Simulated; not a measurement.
## Strength of the C–H bond: C3H6O → C3H5O + H

Species: C3H6O (methoxyethene) `C=COC`, singlet; C3H5O `[CH2]OC=C`, doublet; H atom, doublet. 

Shapes, held fixed at every level: PBE0-D4/def2-TZVP. Flexible molecules stand in one conformer, not always the lowest. Programs: an electronic-structure code. The zero-point and thermal change to 298 K, harmonic and unscaled (PBE0-D4/def2-TZVP), is -32.2 kJ/mol.

```
                level                    kind  ΔH(298 K) (kJ/mol)  less CCSD(T)/CBS estimate core time (sum over the molecules)
     SPW92/def2-TZVPP                     LDA              +438.2                      +21.1                              6.5 s
  BHLYP-D4/def2-TZVPP           global hybrid              +400.7                      -16.4                               18 s
   PBE0-D4/def2-TZVPP           global hybrid              +396.5                      -20.6                               15 s
r2SCAN0-D4/def2-TZVPP           global hybrid              +393.9                      -23.2                               28 s
   wB97X-V/def2-TZVPP  range-separated hybrid              +409.1                       -8.0                               43 s
    B2PLYP/def2-TZVPP           double hybrid              +403.7                      -13.4                               31 s
       MP2/def2-TZVPP     perturbation theory              +413.8                       -3.3                                  –
 CCSD(T)/CBS estimate   coupled cluster or CI              +417.1                        0.0                             12 min
```

The highest level, CCSD(T)/CBS estimate, gives ΔH(298 K) = +417.1 kJ/mol; the levels span +393.9 to +438.2. The column of differences is taken from that level and isn't an error. No measured value is set beside it here. Open shells run unrestricted unless RO is named. The CBS estimate extrapolates MP2 from def2-TZVPP and def2-QZVPP and adds CCSD(T) − MP2 in the triple-zeta set, cores frozen. Core time is wall time times threads, on shared x86 and Arm servers, and rough.

Timing: 23 of the runs behind this (inputs of 9 to 11 atoms) took 0.85 s to 7 min of wall time each (median 4.3 s), on 2 to 4 threads of Intel Xeon Platinum 8488C (where recorded). Among them: PBE0-D4/def2-TZVPP single point (3 runs), 2.3 to 3 s each; r2SCAN0-D4/def2-TZVPP single point (3 runs), 3.7 to 6.5 s each; wB97X-V/def2-TZVPP single point (3 runs), 6 to 9.5 s each; CCSD(T)/def2-TZVPP single point (3 runs), 88 s to 7 min each. Each time covers all that its run computed. Some hosts were shared with other jobs. The program was a development build.
